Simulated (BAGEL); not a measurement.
# HF/STO-3G (density fitting with qzvpp-jkfit) run of C3H4F2 (SMILES C/C(F)=C/F)

Aim: the energy change on altering one bond length of C3H4F2 at HF/STO-3G (density fitting with qzvpp-jkfit), from 2 runs. 

The calculation is run with BAGEL 1.2.2.

3 further runs of the same task are left out: 1 that didn't finish, 2 set aside as unsound or not needed.

## 1. Starting point

C3H4F2 has 9 atoms, charge 0, and is taken as a singlet. SMILES: `C/C(F)=C/F`. The shape is that of a PBE0-D4/def2-TZVP optimisation.

Bond lengths: C1–C2 1.478 Å, C2–F3 1.339 Å, C2–C4 1.324 Å, C4–F5 1.333 Å, C1–H6 1.093 Å, C1–H7 1.093 Å, C1–H8 1.090 Å, C4–H9 1.081 Å. Some angles: C1–C2–F3 114.4°, C1–C2–C4 126.0°, F3–C2–C4 119.7°, C2–C4–F5 122.3°, C2–C1–H6 110.5°, C2–C1–H7 110.5°, C2–C1–H8 110.6°, C2–C4–H9 123.1°, F5–C4–H9 114.6°, H6–C1–H7 107.8°.

## 2. The energy at HF/STO-3G (density fitting with qzvpp-jkfit)

The input, input.json:

```json
{ "bagel" : [

{
  "title" : "molecule",
  "basis" : "sto-3g",
  "df_basis" : "qzvpp-jkfit",
  "angstrom" : true,
  "geometry" : [
    { "atom" : "C", "xyz" : [    0.766000,   -0.538500,    0.678800 ] },
    { "atom" : "C", "xyz" : [    0.118800,    0.302000,   -0.350000 ] },
    { "atom" : "F", "xyz" : [    0.973700,    0.962100,   -1.142100 ] },
    { "atom" : "C", "xyz" : [   -1.184900,    0.440400,   -0.533100 ] },
    { "atom" : "F", "xyz" : [   -1.690600,    1.221500,   -1.488200 ] },
    { "atom" : "H", "xyz" : [    1.405700,   -1.291600,    0.210700 ] },
    { "atom" : "H", "xyz" : [    1.392600,    0.072900,    1.333800 ] },
    { "atom" : "H", "xyz" : [    0.016700,   -1.045800,    1.286400 ] },
    { "atom" : "H", "xyz" : [   -1.924000,   -0.065400,    0.072700 ] }
  ]
},
{ "title" : "hf" },
{ "title" : "print", "file" : "orbitals.molden", "orbitals" : true }

]}
```

The run is started by

```
$ BAGEL_NUM_THREADS=1 BAGEL input.json > input.out
```

Standard output:

```text
* using 1 threads per process

  ===============================================================
  ===============================================================

  *** Geometry ***

  { "atom" : "C", "xyz" : [      1.447530,     -1.017618,      1.282746 ] },
  { "atom" : "C", "xyz" : [      0.224499,      0.570697,     -0.661404 ] },
  { "atom" : "F", "xyz" : [      1.840026,      1.818106,     -2.158256 ] },
  { "atom" : "C", "xyz" : [     -2.239136,      0.832235,     -1.007413 ] },
  { "atom" : "F", "xyz" : [     -3.194771,      2.308300,     -2.812290 ] },
  { "atom" : "H", "xyz" : [      2.656388,     -2.440770,      0.398165 ] },
  { "atom" : "H", "xyz" : [      2.631633,      0.137761,      2.520517 ] },
  { "atom" : "H", "xyz" : [      0.031558,     -1.976276,      2.430944 ] },
  { "atom" : "H", "xyz" : [     -3.635833,     -0.123588,      0.137383 ] },

  Number of auxiliary basis functions:      451

  Since a DF basis is specified, we compute 2- and 3-index integrals:
    o Being stored without compression. Storage requirement is 0.003 GB

  Number of basis functions:       29
  Number of electrons      :       40

    * METHOD: MOLECULE                             0.14

  *** RHF ***

  === Nuclear Repulsion ===
   173.5634553076

      * DIIS with orbital gradients will be used.

  === RHF iteration (sto-3g) ===
      0       -310.47485865          0.01798563           0.02
      1       -310.56326192          0.00507611           0.02
      2       -310.57061895          0.00130728           0.01
      3       -310.57142178          0.00029627           0.01
      4       -310.57145516          0.00011537           0.01
      5       -310.57146040          0.00000893           0.01
      6       -310.57146043          0.00000151           0.01
      7       -310.57146043          0.00000033           0.01
      8       -310.57146043          0.00000009           0.01
      9       -310.57146043          0.00000003           0.01
     10       -310.57146043          0.00000001           0.01
    * SCF iteration converged.

    * Permanent dipole moment:
           (   -0.008783,     0.466712,    -0.567154) a.u.

    * METHOD: HF                                   0.20

    * METHOD: PRINT                                0.00

  ===============================================================
```

Run time: 0.51 s. Hardware: 1 thread of Intel Xeon 6975P-C (Granite Rapids), shared host.

## 3. The distorted shape, same level

The input, hf.json:

```json
{ "bagel": [

{
  "title": "molecule",
  "basis": "sto-3g",
  "df_basis": "qzvpp-jkfit",
  "angstrom": true,
  "geometry": [
    { "atom": "C", "xyz": [       1.283740,      -1.210874,       1.501808 ] },
    { "atom": "C", "xyz": [       0.118800,       0.302000,      -0.350000 ] },
    { "atom": "F", "xyz": [       0.973700,       0.962100,      -1.142100 ] },
    { "atom": "C", "xyz": [      -1.184900,       0.440400,      -0.533100 ] },
    { "atom": "F", "xyz": [      -1.690600,       1.221500,      -1.488200 ] },
    { "atom": "H", "xyz": [       1.923440,      -1.963974,       1.033708 ] },
    { "atom": "H", "xyz": [       1.910340,      -0.599474,       2.156808 ] },
    { "atom": "H", "xyz": [       0.534440,      -1.718174,       2.109408 ] },
    { "atom": "H", "xyz": [      -1.924000,      -0.065400,       0.072700 ] }
  ]
},

{ "title": "hf" },

{ "title": "print", "file": "orbitals.molden", "orbitals": true }

]}
```

The run is started by

```
$ BAGEL_NUM_THREADS=1 BAGEL hf.json > hf.out
```

Standard output:

```text
* using 1 threads per process

  ===============================================================
  ===============================================================

  *** Geometry ***

  { "atom" : "C", "xyz" : [      2.425917,     -2.288220,      2.838006 ] },
  { "atom" : "C", "xyz" : [      0.224499,      0.570697,     -0.661404 ] },
  { "atom" : "F", "xyz" : [      1.840026,      1.818106,     -2.158256 ] },
  { "atom" : "C", "xyz" : [     -2.239136,      0.832235,     -1.007413 ] },
  { "atom" : "F", "xyz" : [     -3.194771,      2.308300,     -2.812290 ] },
  { "atom" : "H", "xyz" : [      3.634775,     -3.711373,      1.953425 ] },
  { "atom" : "H", "xyz" : [      3.610019,     -1.132842,      4.075776 ] },
  { "atom" : "H", "xyz" : [      1.009945,     -3.246878,      3.986203 ] },
  { "atom" : "H", "xyz" : [     -3.635833,     -0.123588,      0.137383 ] },

  Number of auxiliary basis functions:      451

  Since a DF basis is specified, we compute 2- and 3-index integrals:
    o Being stored without compression. Storage requirement is 0.003 GB

  Number of basis functions:       29
  Number of electrons      :       40

    * METHOD: MOLECULE                             0.13

  *** RHF ***

  === Nuclear Repulsion ===
   155.0705626351

      * DIIS with orbital gradients will be used.

  === RHF iteration (sto-3g) ===
      0       -310.22082622          0.01711037           0.01
      1       -310.29626816          0.00559180           0.01
      2       -310.30498771          0.00169962           0.01
      3       -310.30630382          0.00039011           0.01
      4       -310.30636391          0.00024333           0.01
      5       -310.30638084          0.00005777           0.01
      6       -310.30638214          0.00001318           0.01
      7       -310.30638221          0.00000479           0.01
      8       -310.30638223          0.00000153           0.01
      9       -310.30638223          0.00000044           0.01
     10       -310.30638223          0.00000012           0.01
     11       -310.30638223          0.00000004           0.01
     12       -310.30638223          0.00000001           0.01
     13       -310.30638223          0.00000001           0.01
    * SCF iteration converged.

    * Permanent dipole moment:
           (   -0.244130,     0.603206,    -0.735751) a.u.

    * METHOD: HF                                   0.22

    * METHOD: PRINT                                0.00

  ===============================================================
```

Wall time 0.51 s (1 thread of Intel Xeon 6975P-C (Granite Rapids), shared host).

## 4. Results

At HF/STO-3G (density fitting with qzvpp-jkfit):

| quantity | value |
| --- | --- |
| first shape: total energy | -310.57146 Eh |
| first shape: dipole moment | 1.87 D |
| first shape: HOMO energy | -7.44 eV |
| first shape: LUMO energy | 8.55 eV |
| first shape: HOMO–LUMO gap | 15.99 eV |
| distorted shape: total energy | -310.30638 Eh |
| distorted shape: dipole moment | 2.50 D |
| distorted shape: HOMO energy | -6.97 eV |
| distorted shape: LUMO energy | 2.98 eV |
| distorted shape: HOMO–LUMO gap | 9.95 eV |
| energy change with the C1–C2 bond stretched from 1.478 to 2.660 Å | 7.213 eV |

In words: One bond (distorted shape) is far stretched, which a spin-restricted single reference describes badly; a broken-symmetry solution may lie lower. With the C1–C2 bond stretched from 1.478 to 2.660 Å the energy rises by 7.21 eV (696 kJ/mol). The first shape isn't relaxed at this level, so the change isn't measured from a minimum. A restricted reference can't describe the breaking bond well at this length. The minimal basis adds a large error of its own.
